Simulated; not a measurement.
**Relaxing TaO3**

All numbers below come from DFT PBE, scalar-relativistic, plane waves, PAW.

TaO3 was placed on the Ni3Sn (D0_19) structure type (P6_3/mmc, No. 194), with Ta in place of Sn, O in place of Ni, at a guessed volume.

```yaml
crystal:
  lattice:
    - [5.64808, 0.00000, 0.00000]
    - [-2.82404, 4.89138, 0.00000]
    - [0.00000, 0.00000, 4.53345]
  atoms:
    - { symbol: Ta, position: [0.33333, 0.66667, 0.25000] }
    - { symbol: Ta, position: [0.66667, 0.33333, 0.75000] }
    - { symbol: O, position: [0.83300, 0.66600, 0.25000] }
    - { symbol: O, position: [0.16700, 0.83300, 0.75000] }
    - { symbol: O, position: [0.33400, 0.16700, 0.25000] }
    - { symbol: O, position: [0.16700, 0.33400, 0.75000] }
    - { symbol: O, position: [0.83300, 0.16700, 0.25000] }
    - { symbol: O, position: [0.66600, 0.83300, 0.75000] }
```

Steps on the 6×6×4 mesh (8 atoms). 12 of 13 steps are shown, and the free energy counts from the last. Trial steps that were taken back and renewals of the plane-wave basis can be among the rows.

| step | ΔF (meV/atom) | V (Å³/atom) | P (GPa) | largest force component (eV/Å) |
| --- | --- | --- | --- | --- |
| 1 | 1854.3 | 15.66 | -43.69 | 2.269 |
| 2 | 1108.1 | 13.53 | -47.07 | 1.966 |
| 3 | 550.8 | 11.86 | -43.49 | 1.333 |
| 4 | 176.9 | 10.46 | -30.93 | 0.533 |
| 5 | 16.0 | 9.05 | -5.89 | 1.087 |
| 6 | -1.5 | 8.96 | -0.32 | 0.083 |
| 8 | -3.3 | 8.74 | 1.23 | 0.006 |
| 9 | -4.0 | 8.87 | -0.31 | 0.002 |
| 10 | -4.4 | 8.83 | -0.01 | 0.000 |
| 11 | 0.1 | 8.83 | -0.98 | 0.003 |
| 12 | -0.2 | 8.80 | -0.06 | 0.000 |
| 13 | 0.0 | 8.80 | -0.10 | 0.000 |

A final relaxation ran on a 12×12×10 mesh. The relaxed crystal, P6_3/mmc (No. 194):

```
Ta O
1.0
     4.68335    0.00000    0.00000
    -2.34168    4.05590    0.00000
     0.00000    0.00000    3.70651
Ta O
2 6
Direct
  0.33333 0.66667 0.25000
  0.66667 0.33333 0.75000
  0.81975 0.63949 0.25000
  0.18025 0.81975 0.75000
  0.36051 0.18025 0.25000
  0.18025 0.36051 0.75000
  0.81975 0.18025 0.25000
  0.63949 0.81975 0.75000
```

| Property | Result |
| --- | --- |
| Volume per atom | 8.80 Å³ |
| Density | 10.80 g/cm³ |
| Energy over the elements | -1.26 eV/atom |
| Gap on the 12×12×10 mesh | 0 eV (a metal) |
| Net moment per atom | 0.24 μB |
| Largest site moment | 0.34 μB |

The zero of energy is the elements' standard structures at the same level (O₂ as a molecule); no fitted shifts are applied.

The final run used a 12×12×10 mesh on its 8-atom cell and 0.10 eV smearing. For metals, differences of a few meV/atom aren't resolved. Spin–orbit coupling is left out.

Symmetry constrained the relaxation, so the result can be a saddle point.

Cost: 4 runs of about 2.9 core-minutes in all, on Intel Xeon 6975P-C (Granite Rapids) (shared hosts).